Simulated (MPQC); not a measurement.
# B2H4 (SMILES BB) at MP2-R12/A'/cc-pVDZ (abs method CABS, aux basis aug-cc-pVDZ)

Aim: the energy change on altering one bond length of B2H4 at MP2-R12/A'/cc-pVDZ (abs method CABS, aux basis aug-cc-pVDZ), from 2 runs. 

The results are computed with MPQC 2.3.1.

7 further runs of the same task are left out: 3 that didn't finish, 4 set aside as unsound or not needed.

## (1) The system as given

B2H4 has 6 atoms, charge 0, and is taken as a singlet. SMILES: `BB`. Geometry: relaxed at GFN2-xTB.

Bond lengths: B1–B2 1.615 Å, B1–H3 1.174 Å, B1–H4 1.174 Å, B2–H5 1.174 Å, B2–H6 1.175 Å. Angles: B1–B2–H5 122.9°, B1–B2–H6 122.8°, B2–B1–H3 122.9°, B2–B1–H4 122.8°, H5–B2–H6 114.3°, H3–B1–H4 114.2°.

## (2) A single-point energy at MP2-R12/A'/cc-pVDZ (abs method CABS, aux basis aug-cc-pVDZ)

mol.in reads:

```
% B2H4
molecule<Molecule>: (
   symmetry = auto
   unit = angstrom
   { atoms geometry } = {
      B  [ -0.230550      -0.769320      -0.080560 ]
      B  [ 0.228560       0.770280       0.079730 ]
      H  [ -1.193200      -1.205240       0.431180 ]
      H  [ 0.373010      -1.551020      -0.715490 ]
      H  [ -0.120410       1.619340      -0.652720 ]
      H  [ 0.942590       1.135960       0.937870 ]
   }
)
basis<GaussianBasisSet>: (
   name = "cc-pVDZ"
   molecule = $:molecule
)
mpqc: (
   checkpoint = no
   savestate = no
   restart = no
   do_energy = yes
   do_gradient = no
   optimize = no
   integrals<IntegralCints>: ()
   mole<MBPT2_R12>: (
      molecule = $:molecule
      basis = $:basis
      memory = 1000000000
      stdapprox = "A'"
      nfzc = 2
      abs_method = CABS
      integrals<IntegralCints>: ()
      aux_basis<GaussianBasisSet>: (
         name = "aug-cc-pVDZ"
         molecule = $:molecule
      )
      reference<CLHF>: (
         molecule = $:molecule
         basis = $:basis
         total_charge = 0
         memory = 1000000000
         print_evals = yes
         maxiter = 80
         guess_wavefunction<CLHF>: (
            molecule = $:molecule
            total_charge = 0
            memory = 1000000000
            value_accuracy = 1e-3
            basis<GaussianBasisSet>: (
               name = "MINI (Huzinaga)"
               molecule = $:molecule
            )
         )
      )
   )
)
```

On the command line:

```bash
$ mpqc mol.in > mol.out
```

Log:

```text
MPQC: Massively Parallel Quantum Chemistry
[...]
      CLSCF::init: total charge = 0
[...]
      nbasis = 14
[...]
      iter     1 energy =  -50.9184119268 delta = 3.55292e-01
[...]
  LUMO is     8   A =   0.081474
  total scf energy =  -51.6335875690
[...]
    WARNING: 48 basis functions ignored in symmetric orthogonalization.
    Using symmetric orthogonalization.
[...]
  Singlet MP2 correlation energy [au]:            -0.130052234700
  Triplet MP2 correlation energy [au]:            -0.034797323004
[...]
  MP2 correlation energy [au]:                 -0.164849557704
  (MBPT2)-R12/A' correlation energy [au]:      -0.055523199720
  MBPT2-R12/A' correlation energy [au]:        -0.220372757425
  MBPT2-R12/A' energy [au]:                   -51.853960326414
Value of the MolecularEnergy:  -51.8539603264
[...]
          symmetry = c1
[...]
```

Run time: 8.7 s. Hardware: 1 thread of Intel Xeon at 2.50GHz (Skylake/Cascade Lake), shared host.

## (3) The distorted shape

Changes to mol.in since step 2:

```diff
@@ -1,2 +1,2 @@
-% B2H4
+% emacs should use -*- KeyVal -*- mode
 molecule<Molecule>: (
@@ -5,8 +5,8 @@
    { atoms geometry } = {
-      B  [ -0.230550      -0.769320      -0.080560 ]
-      B  [ 0.228560       0.770280       0.079730 ]
-      H  [ -1.193200      -1.205240       0.431180 ]
+      B  [ -0.351261      -0.612981       0.046425 ]
+      B  [ 0.107849       0.926619       0.206715 ]
+      H  [ -1.313911      -1.048901       0.558165 ]
       H  [ 0.373010      -1.551020      -0.715490 ]
-      H  [ -0.120410       1.619340      -0.652720 ]
-      H  [ 0.942590       1.135960       0.937870 ]
+      H  [ -0.241121       1.775679      -0.525735 ]
+      H  [ 0.821879       1.292299       1.064855 ]
    }
```

On the command line:

```bash
$ mpqc mol.in > mol.out
```

Log:

```text
MPQC: Massively Parallel Quantum Chemistry
[...]
      CLSCF::init: total charge = 0
[...]
      nbasis = 14
[...]
      iter     1 energy =  -50.9223028379 delta = 3.56162e-01
[...]
  LUMO is     8   A =   0.074539
  total scf energy =  -51.6204227812
[...]
    WARNING: 48 basis functions ignored in symmetric orthogonalization.
    Using symmetric orthogonalization.
[...]
  Singlet MP2 correlation energy [au]:            -0.131421481836
  Triplet MP2 correlation energy [au]:            -0.034640886961
[...]
  MP2 correlation energy [au]:                 -0.166062368797
  (MBPT2)-R12/A' correlation energy [au]:      -0.053539293433
  MBPT2-R12/A' correlation energy [au]:        -0.219601662230
  MBPT2-R12/A' energy [au]:                   -51.840024443380
Value of the MolecularEnergy:  -51.8400244434
[...]
          symmetry = c1
[...]
```

Run time: 12 s. Hardware: 1 thread of Intel Xeon at 2.50GHz (Skylake/Cascade Lake), shared host.

## (4) Outcome

At MP2-R12/A'/cc-pVDZ (abs method CABS, aux basis aug-cc-pVDZ), 2 core orbitals frozen:

| quantity | value |
| --- | --- |
| first shape: total energy | -51.85396 Eh |
| first shape: HOMO energy (Hartree–Fock orbitals) | -12.04 eV |
| first shape: LUMO energy (Hartree–Fock orbitals) | 2.22 eV |
| first shape: HOMO–LUMO gap (Hartree–Fock orbitals) | 14.25 eV |
| first shape: correlation energy (2 core orbitals frozen) | -220.4 mEh |
| distorted shape: total energy | -51.84002 Eh |
| distorted shape: HOMO energy (Hartree–Fock orbitals) | -11.91 eV |
| distorted shape: LUMO energy (Hartree–Fock orbitals) | 2.03 eV |
| distorted shape: HOMO–LUMO gap (Hartree–Fock orbitals) | 13.94 eV |
| distorted shape: correlation energy (2 core orbitals frozen) | -219.6 mEh |
| energy change with the B1–H4 bond stretched from 1.174 to 1.409 Å | 0.379 eV |

**Reading.** With the B1–H4 bond stretched from 1.174 to 1.409 Å the energy rises by 0.38 eV (36.6 kJ/mol). The first shape isn't relaxed at this level, so the change isn't measured from a minimum.
